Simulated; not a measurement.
The input, for the program:

```yaml
crystal:
  periodic: [false, false, false]
  atoms:
    - {symbol: B, position_ang: [0.000000, 0.000000, 1.071900]}
    - {symbol: Si, position_ang: [0.000000, 0.000000, -0.760700]}
    - {symbol: C, position_ang: [0.000000, 0.000000, -2.560900]}
    - {symbol: H, position_ang: [0.000000, 0.000000, 2.249700]}
basis:
  gaussian: {orbitals: cc-pVDZ}
magnetization: {spin_polarized: false, initial_magnetization: 2}
correlation: {active_space: {ras: {orbitals: [5, 2, 37], electrons: 12, max_holes: 2, max_particles: 2}, fixed_orbitals: true}}
```

```sh
$ dft run in.yaml --threads 1 --pin off --events-out ev --progress --plain --max-ram 2393MiB
```

Log:

```
495 factors; integrals over basis functions are off by at most 1.1e-3 eV
mean field evaluation 1: about -9569.6264 eV, gradient 1.6e1 eV
mean field evaluation 2: about -9569.6285 eV, gradient 1.6e1 eV
mean field evaluation 4: about -9571.0766 eV, gradient 4.2e0 eV
mean field evaluation 8: about -9571.3135 eV, gradient 9.3e-1 eV
mean field evaluation 16: about -9571.7157 eV, gradient 1.3e-5 eV
mean field evaluation 32: about -9570.1721 eV, gradient 5.7e0 eV
mean field evaluation 64: about -9571.0867 eV, gradient 4.0e-3 eV
mean field evaluation 96: about -9571.1075 eV, gradient 8.6e-1 eV
mean field evaluation 128: about -9571.7054 eV, gradient 5.0e-1 eV
mean field -9572.04254335 eV, -351.7660753046 hartree, gradient 2.5e-6 eV, S^2 2.000000; 15 other end points of the search recorded, 0 dependent functions left out
reference -9572.04254335 eV, -351.7660753046 hartree; 14, 12 occupied and 37, 39 virtual orbitals, 495 factors
state -9579.09957820 eV, -352.0254165520 hartree
Total energy: -9579.09957820 eV, -352.0254165520 hartree
```

Natural occupations: 1.9727 1.9706 1.9611 1.9412 1.9137 0.9921 0.9808 0.0666 0.0461 0.0260 0.0219 0.0139 0.0093 0.0082 0.0075 0.0074 0.0065 0.0061 0.0057 0.0048 0.0043 0.0042 0.0038 0.0033.

Ran on 1 thread of Arm Neoverse N1, shared host: 9.5 s wall, 0.1 GiB peak host memory.
